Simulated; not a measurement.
in.yaml

```yaml
crystal:
  periodic: [false, false, false]
  atoms:
    - {symbol: C, position_ang: [0.064568, 0.023749, 0.808841]}
    - {symbol: C, position_ang: [-0.100306, 0.032123, -0.398765]}
    - {symbol: Ge, position_ang: [-0.023685, -0.000301, -2.307045]}
    - {symbol: H, position_ang: [0.059423, -0.055571, 1.896969]}
basis:
  gaussian: {orbitals: STO-3G}
magnetization: {spin_polarized: false, initial_magnetization: 1}
correlation: {active_space: {ras: {orbitals: [6, 1, 6], electrons: 13, max_holes: 3, max_particles: 3}, fixed_orbitals: true}}
output: {forces: true}
```

```sh
$ dft run in.yaml --threads 1 --pin off --events-out ev --progress --plain --max-ram 2393MiB
```

The program prints:

```
320 factors; integrals over basis functions are off by at most 2.9e-5 eV
mean field evaluation 1: about -57877.3402 eV, gradient 1.1e1 eV
mean field evaluation 2: about -57877.3442 eV, gradient 1.1e1 eV
mean field evaluation 4: about -57878.1961 eV, gradient 1.8e0 eV
mean field evaluation 8: about -57878.2105 eV, gradient 4.6e-2 eV
mean field evaluation 16: about -57878.2111 eV, gradient 1.7e-6 eV
mean field evaluation 32: about -57878.2105 eV, gradient 1.4e-2 eV
mean field -57878.21112014 eV, -2126.9850274046 hartree, gradient 1.7e-8 eV, S^2 0.750000; 4 other end points of the search recorded, 0 dependent functions left out
reference -57878.21112014 eV, -2126.9850274046 hartree; 23, 22 occupied and 6, 7 virtual orbitals, 320 factors
state -57881.49964988 eV, -2127.1058786434 hartree
the calculation of the forces begins
Error: a frozen or cut orbital at -15.582732 eV and a correlated one at -15.506039 eV lie too close for the energy to have a derivative
```

The run gave no result to rely on (stopped by an error).

Ran on 1 thread of Arm Neoverse V1, shared host: 2.4 s wall, 0.19 GiB peak host memory.
